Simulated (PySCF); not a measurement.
Several orderings of computed values.

Species are written as SMILES; each is one conformer at its optimised geometry, gas phase, non-relativistic unless stated; the electronic structure was computed with PySCF and density fitting.

The conformers computed, where there is a choice (atom-mapped SMILES and torsion angles):
- `[CH2:1]=[CH:2][C@@:3]1([CH3:4])[CH2:5][C@@:6]1([CH3:7])[C:8](=[O:9])[Cl:10]`: C1–C2–C3–C4 16°, C5–C6–C8–O9 8°
- `[CH2:1]=[CH:2][C:3]([CH:4]=[CH2:5])=[N:6]/[N:7]=[CH:8]/[C:9]([F:10])([F:11])[F:12]`: C1–C2–C3–C4 15°, C2–C3–C4–C5 -178°, C3–N6–N7–C8 107°, N7–C8–C9–F10 -17°
- `[CH:1]#[C:2][CH2:3][C:4](=[CH2:5])[C:6](=[CH2:7])[CH2:8][C:9]#[N:10]`: C2–C3–C4–C5 93°, C3–C4–C6–C7 -145°, C4–C6–C8–C9 -90°
- `[CH2:1]=[CH:2]/[CH:3]=[CH:4]\[c:5]1[cH:6][cH:7][n:8][cH:9][cH:10]1`: C1–C2–C3–C4 173°, C3–C4–C5–C6 -41°
- `[CH2:1]=[C:2]=[C:3]([CH3:4])[c:5]1[cH:6][cH:7][n:8][cH:9][cH:10]1`: C2–C3–C5–C6 0°
- `[CH2:1]=[CH:2]/[C:3]([C:4](=[O:5])[Cl:6])=[C:7](\[CH3:8])[CH2:9][CH3:10]`: C1–C2–C3–C4 44°, C2–C3–C4–O5 -151°, C3–C7–C9–C10 -95°
- `[CH3:1][CH:2]([CH3:3])[O:4][SiH2:5][CH2:6]/[CH:7]=[CH:8]/[Cl:9]`: C1–C2–O4–Si5 83°, C2–O4–Si5–C6 179°, O4–Si5–C6–C7 -176°, Si5–C6–C7–C8 -108°
- `[CH2:1]=[CH:2][SiH2:3][C@@:4]([CH3:5])([Cl:6])[CH2:7][O:8][CH3:9]`: C1–C2–Si3–C4 -128°, C2–Si3–C4–C5 172°, Si3–C4–C7–O8 40°, C4–C7–O8–C9 -168°
- `[CH:1]#[C:2]/[C:3]([C:4]#[N:5])=[CH:6]/[CH2:7][C:8](=[CH2:9])[CH3:10]`: C3–C6–C7–C8 -115°, C6–C7–C8–C9 -100°

Question: Rank by smallest rotational constant, highest first (GFN2-xTB).
A. `C=CC(C=C)=N/N=C/C(F)(F)F` (C7H7F3N2)
B. `C=C/C=C\c1ccncc1` (C9H9N)
C. `C#CCC(=C)C(=C)CC#N` (C9H9N)
D. `C=C[C@@]1(C)C[C@@]1(C)C(=O)Cl` (C8H11ClO)
E. `FF` (F2)

Answer: E (27.012 GHz), C (0.822 GHz), D (0.766 GHz), B (0.664 GHz), A (0.351 GHz).

Q: By how much do the two ends of that ranking differ?

A: By 26.661 GHz, between `FF` (F2) and `C=CC(C=C)=N/N=C/C(F)(F)F`.

Question: Rank by HOMO energy, highest first (PBE0/pcSseg-1 at GFN2-xTB geometries).
A. `C#CCC(=C)C(CC#N)=C` (C9H9N)
B. `C=C=C(C)c1ccncc1` (C9H9N)
C. `C=C/C(C(=O)Cl)=C(\C)CC` (C8H11ClO)
D. `FF` (F2)
E. `C=CC(C=C)=N/N=C/C(F)(F)F` (C7H7F3N2)

Answer: E (-6.81 eV), B (-6.96 eV), C (-7.14 eV), A (-7.27 eV), D (-11.67 eV).

Q: By how much do the two ends of that ranking differ?

A: By 4.86 eV, between `C=CC(C=C)=N/N=C/C(F)(F)F` and `FF` (F2).

Question: Rank by HOMO–LUMO gap, highest first (PBE0/pcSseg-1 at GFN2-xTB geometries).
A. `CC(C)O[SiH2]C/C=C/Cl` (C6H13ClOSi)
B. `FF` (F2)
C. `C=C[SiH2][C@@](C)(Cl)COC` (C6H13ClOSi)
D. `C#C/C(C#N)=C/CC(=C)C` (C9H9N)
E. `C=C/C(C(=O)Cl)=C(\C)CC` (C8H11ClO)
F. `C=C=C(C)c1ccncc1` (C9H9N)
G. `C=C[C@@]1(C)C[C@@]1(C)C(=O)Cl` (C8H11ClO)
H. `C=C/C=C\c1ccncc1` (C9H9N)

Answer: B (7.90 eV), C (7.28 eV), A (6.86 eV), G (6.30 eV), F (5.64 eV), D (5.51 eV), E (5.32 eV), H (5.10 eV).

Question: Rank by dipole moment, highest first (PBE0/pcSseg-1 at GFN2-xTB geometries).
A. `Cl/C=C/C[SiH2]OC(C)C` (C6H13ClOSi)
B. `C(CC(C(=C)CC#N)=C)#C` (C9H9N)
C. `C=C[SiH2][C@@](C)(Cl)COC` (C6H13ClOSi)
D. `C=C/C=C\c1ccncc1` (C9H9N)
E. `C=CC(C=C)=N/N=C/C(F)(F)F` (C7H7F3N2)
F. `FF` (F2)

Answer: E (3.99 D), B (3.74 D), A (2.95 D), C (2.69 D), D (2.53 D), F (0.00 D).

Time and hardware: 10 timed runs behind this (PBE0/pcSseg-1 NMR shielding; inputs of 2 to 22 atoms) needed 0.7 s to 2.8 min of wall time each (median 49 s), on one thread of various Arm Neoverse and Intel Xeon processors (where recorded). Some hosts were shared with other jobs.
